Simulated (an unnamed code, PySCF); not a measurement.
Species: carbon monosulfide, CS (charge 0, singlet). SMILES: [C-]#[S+]
Structure (B3LYP-D3(BJ)/def2-TZVP (unnamed code) minimum search):
```
C
S 1 1.5320
```

Wanted: atomisation energy, in kcal/mol. Terms: atomisation electronic, to ground-state atoms; non-relativistic; no spin-orbit coupling; 6-311+G** with 5d, 6d on Na to Ar in the unnamed code; UHF or UKS for open shells; frozen cores in correlated levels. CBS marks a two-point X^-3 extrapolation of the correlation energy; Hartree-Fock from the larger set (for Q and 5 zeta extrapolated as (X+1)exp(-9√X)). First-principles rows: single points at B3LYP-D3(BJ) geometries (unnamed code).

```csv
species,coefficient,"E at B3LYP/6-311+G** (unnamed code), Eh","E at M06-2X/def2-TZVPD (PySCF), Eh"
[C-]#[S+],-1,-436.24977,-436.20683
C atom,+1,-37.85727,-37.84258
S atom,+1,-398.13360,-398.09479
```

Coupled cluster (unnamed code) is a level with limits of its own, used here on species with T1 under 0.025 (0.045 for open shells) and stable references: CCSD(T)/CBS(cc-pV(Q+d)Z,cc-pV(5+d)Z). Value to compare with, CCSD(T)/CBS(cc-pV(Q+d)Z,cc-pV(5+d)Z) (unnamed code): 170.9 kcal/mol. 1 Eh = 627.5095 kcal/mol.

Task: Work the quantity out at each level, and compare with CCSD(T)/CBS(cc-pV(Q+d)Z,cc-pV(5+d)Z) (unnamed code).

Result: 
- B3LYP/6-311+G**: the sum of coefficient times E is 0.25890 Eh, or 162.46 kcal/mol. Result: 162.5 kcal/mol. Its difference against CCSD(T)/CBS(cc-pV(Q+d)Z,cc-pV(5+d)Z) (unnamed code) is -8.4 kcal/mol.
- M06-2X/def2-TZVPD: the sum of coefficient times E is 0.26946 Eh, or 169.09 kcal/mol. Result: 169.1 kcal/mol. Its difference against CCSD(T)/CBS(cc-pV(Q+d)Z,cc-pV(5+d)Z) (unnamed code) is -1.8 kcal/mol.
